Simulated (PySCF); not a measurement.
C4H11N.
Cartesian coordinates in Å at the GFN2-xTB level; atoms count from 1:
```
atom  x, y, z in Å
C1    -0.8334   -1.0971   -0.4791
C2     0.0032    0.0441    0.1239
C3    -0.3482    1.3625   -0.5688
C4     1.4935   -0.2545   -0.0529
N5    -0.2431    0.2193    1.5522
H6    -1.8965   -0.9045   -0.3392
H7    -0.6397   -1.1928   -1.5444
H8    -0.5889   -2.0440    0.0003
H9    -1.4124    1.5685   -0.4766
H10    0.2014    2.1759   -0.1036
H11   -0.0931    1.3192   -1.6242
H12    1.7505   -0.3053   -1.1073
H13    1.7513   -1.2033    0.4136
H14    2.0795    0.5306    0.4165
H15   -1.2236    0.4185    1.7202
H16   -0.0082   -0.6280    2.0581
```

Method: PySCF 2.14.0, delta-SCF UKS SCAN, pcX-2 on the ionised atom, pcseg-1 elsewhere, spin-free X2C. Each binding energy is the total energy of the core-ionised species, with the hole localised on one atom, minus that of the ground state; both are solved self-consistently, so orbital relaxation is included.

One binding energy is withheld.

| atom(s) | bonded to | level | binding energy (eV) |
| --- | --- | --- | --- |
| C1/C3/C4 | C and 3 H | C 1s | 290.26 |
| C2 | N and 3 C | C 1s | 291.26 |
| N5 | C and 2 H | N 1s | ? |

Fill in N 1s for N5.

404.58 eV (primary amine nitrogen).

The listed C 1s values span 1.00 eV, from C1/C3/C4 (bonded to C and 3 H) to C2 (bonded to N and 3 C). Summing the Pauling electronegativity differences to the bonded atoms, each weighted by its formal bond order, gives -1.05 for the lowest site and +0.49 for the highest.

Which photon energy gives electrons from N 1s of N5 a kinetic energy of 150 eV, and what is their de Broglie wavelength?

hν = 404.58 + 150 = 554.58 eV, recoil neglected; λ = 12.264 Å/√(E/eV) = 1.00 Å.

One atom of each set of topologically equivalent atoms was ionised and stands for the set; in this conformer not all members are related by symmetry, and their own values weren't computed. Isolated species at its GFN2-xTB geometry, gas phase.

The run took 41 s on one thread, x86-64 server, no GPU, shared host.
